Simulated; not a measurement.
CH2O, charge +1, doublet, at a GFN2-xTB geometry (a state made from the parent by changing its charge; the spin is typed, not shown lowest). Base run: PBE0/6-31G** in the program.

The program was given this input:
Input:
```yaml
crystal:
  periodic: [false, false, false]
  atoms:
    - {symbol: C, position_ang: [-0.47957091, 0.09336034, 0.00453925]}
    - {symbol: O, position_ang: [0.64878672, -0.12630238, -0.00614092]}
    - {symbol: H, position_ang: [-1.32966710, -0.66276857, -0.02939452]}
    - {symbol: H, position_ang: [-0.98320118, 1.11302559, 0.05128636]}
basis:
  gaussian:
    orbitals: 6-31G__.json
hamiltonian:
  xc: pbe0
total_charge: 1
magnetization: {spin_polarized: true, initial_magnetization: 1}
```
The basis file holds 6-31G** in the JSON format of the Basis Set Exchange.

The base run was repeated with changes; each row names its change, and settings that it needs were set with it.

| change | ΔE vs base (eV) | <S^2> |
|---|---|---|
| base | 0.00 | 0.759 |
| charge = 1; multiplicity = 6; reference = restricted open-shell | 22.41 | 8.750 |
| charge = 1; multiplicity = 4 | [?] | [?] |
| charge = 3; multiplicity = 2 | 58.26 | 0.786 |
| reference = restricted open-shell | 0.08 | 0.750 |
| charge = 0; multiplicity = 1 | [?] | 0.000 |
| charge = 2; multiplicity = 1 | [?] | 0.000 |
| charge = 2; multiplicity = 3; reference = restricted open-shell | 25.25 | 2.000 |
| charge = 1; multiplicity = 4; reference = restricted open-shell | 7.24 | 3.750 |
| charge = 1; multiplicity = 6 | 22.32 | 8.754 |
| charge = 2; multiplicity = 3 | 25.17 | 2.006 |

Problem. Fill in the missing entries.

Solution. 
- charge = 1; multiplicity = 4, ΔE vs base (eV): 7.13
- charge = 1; multiplicity = 4, <S^2>: 3.757
- charge = 0; multiplicity = 1, ΔE vs base (eV): -10.59
- charge = 2; multiplicity = 1, ΔE vs base (eV): 22.20

All states are at the same geometry, so the differences are vertical. Another spin state of an ion may lie lower. Anions depend strongly on diffuse functions, and one that lies above the neutral species isn't bound at this level. A row whose <S^2> is well above S(S+1) is a mixture of spin states.
